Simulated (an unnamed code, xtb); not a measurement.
## Strength of the O–Al bond: CH7AlO → CH4O + AlH3

Species: CH7AlO `C[OH+][AlH3-]`, singlet; CH4O `CO`, singlet; AlH3 `[AlH3]`, singlet. 

Shapes, held fixed at every level: PBE0-D4/def2-TZVP. Programs: unnamed code, xtb 6.7.1. The zero-point and thermal change to 298 K, harmonic and unscaled (PBE0-D4/def2-TZVP), is -8.5 kJ/mol.

```tsv
level	kind	ΔH(298 K) (kJ/mol)	less CCSD(T)/CBS estimate	core time (sum over the molecules)
GFN1-xTB	semi-empirical	+111.2	+17.6	–
PBE-D4/def2-TZVPP	GGA	+90.6	-3.0	12 s
PBE0-D4/def2-TZVPP	global hybrid	+94.4	+0.8	12 s
r2SCAN0-D4/def2-TZVPP	global hybrid	+100.8	+7.2	23 s
wB97X-V/def2-TZVPP	range-separated hybrid	+95.0	+1.4	38 s
CCSD/def2-SVP	coupled cluster or CI	+103.4	+9.8	–
CCSD(T)/def2-TZVPP	coupled cluster or CI	+93.7	+0.1	2.9 min
CCSD(T)/CBS estimate	coupled cluster or CI	+93.6	0.0	6.9 min
```

The highest level, CCSD(T)/CBS estimate, gives ΔH(298 K) = +93.6 kJ/mol; the levels span +90.6 to +111.2. A fragment pairs its electrons up again, so this isn't a typical strength of such a bond. The column of differences is taken from that level and isn't an error. No measured value is set beside it here. The CBS estimate extrapolates MP2 from def2-TZVPP and def2-QZVPP and adds CCSD(T) − MP2 in the triple-zeta set, cores frozen. Core time is wall time times threads, on shared x86 and Arm servers, and rough.

Timing: on 1 to 2 threads of various AMD EPYC, Arm Neoverse and Intel Xeon processors (where recorded). Some hosts were shared, and the unnamed code was a development build.
